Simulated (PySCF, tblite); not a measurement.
## Complex of formic acid and water

A gas-phase complex of formic acid and water; neutral, singlet. The structure comes from a short search (6 tight-binding starts) and was relaxed by PBE0-D3(BJ)/def2-TZVPD; another way of binding may lie lower. No frequency run checks that it is a minimum.

```tsv
part	name	SMILES	atoms	charge	multiplicity
1	formic acid	O=CO	1–5	0	1
2	water	O	6–8	0	1
```

```xyz
8

O     0.848   -0.446   -0.094
C    -0.370    0.038    0.024
O    -0.692    0.982    0.705
H     1.454    0.105    0.468
H    -1.084   -0.532   -0.586
O     1.923    1.438    1.483
H     2.210    1.320    2.391
H     0.972    1.647    1.519
```
Atom numbers follow the order of the file, from 1.

| contact | kind (by geometry) | distance (Å) | angle (°) |
| --- | --- | --- | --- |
| H4···O6 | hydrogen bond | 1.740 | 157 |
| H8···O3 | hydrogen bond | 1.968 | 138 |

Interaction energies are complex less parts, with the parts frozen as they stand in it; counterpoise-corrected, in kcal/mol (PySCF). The CCSD(T) estimate is Hartree-Fock/aug-cc-pVQZ, plus the MP2 correlation part extrapolated as X⁻³ from aug-cc-pVTZ and aug-cc-pVQZ, plus CCSD(T) less MP2 in aug-cc-pVDZ; noble-gas cores are frozen. It isn't the exact limit.

(1) How strongly do the parts interact, level by level?

(2) What holds them together? Decompose the wB97M-D3(BJ)/def2-TZVPD energy: frozen parts, their antisymmetrised product, then relaxation.

The parts were also relaxed and run alone, at the levels used for the complex: shieldings by PBE0/pcSseg-2; core levels by delta-SCF with SCAN, pcX-2 on the ionised atom and pcseg-1 elsewhere, spin-free X2C.

Values alone: O1–H4 bond (Å): 0.969; shielding of H4 (ppm): 25.38; shielding of O6 (ppm): 329.1; shielding of H8 (ppm): 30.89; shielding of O3 (ppm): -107.9; O1 1s core level (eV): 540.74; O3 1s core level (eV): 538.75; O6 1s core level (eV): 539.76.

(3) How do these values change when the complex forms?

Answers

(1) 
| level | interaction | superposition error removed |
| --- | --- | --- |
| Hartree-Fock/aug-cc-pVQZ | -7.68 | - |
| wB97M-D3(BJ)/def2-TZVPD | -11.07 | -0.13 |
| PBE0-D3(BJ)/def2-TZVPD | -11.82 | -0.12 |
| MP2/aug-cc-pVQZ | -10.82 | -0.49 |
| CCSD(T), estimated basis limit | -10.96 | - |

(2) electrostatic -23.6, Pauli repulsion +25.1, orbital relaxation -11.2, dispersion correction -1.5 kcal/mol, which sum to the value before the counterpoise correction; the Pauli term holds the exchange-correlation of the frozen density too. Of the attraction, 65 % is electrostatic, 31 % is orbital relaxation, 4 % is dispersion correction.

(3) 
```json
{"property": "O1–H4 bond (Å)", "alone": "0.969", "in the complex": "0.993", "change": "+0.024"}
{"property": "shielding of H4 (ppm)", "alone": "25.38", "in the complex": "19.61", "change": "-5.77"}
{"property": "shielding of O6 (ppm)", "alone": "329.1", "in the complex": "292.6", "change": "-36.5"}
{"property": "shielding of H8 (ppm)", "alone": "30.89", "in the complex": "27.01", "change": "-3.88"}
{"property": "shielding of O3 (ppm)", "alone": "-107.9", "in the complex": "-77.1", "change": "+30.8"}
{"property": "O1 1s core level (eV)", "alone": "540.74", "in the complex": "540.00", "change": "-0.75"}
{"property": "O3 1s core level (eV)", "alone": "538.75", "in the complex": "538.53", "change": "-0.22"}
{"property": "O6 1s core level (eV)", "alone": "539.76", "in the complex": "539.88", "change": "+0.12"}
```

The 5 runs behind this took 3.1 min in all, one thread each of AMD EPYC 9R45 96-Core on a shared host, launched as `OMP_NUM_THREADS=1 python cluster_run.py task.json out`.
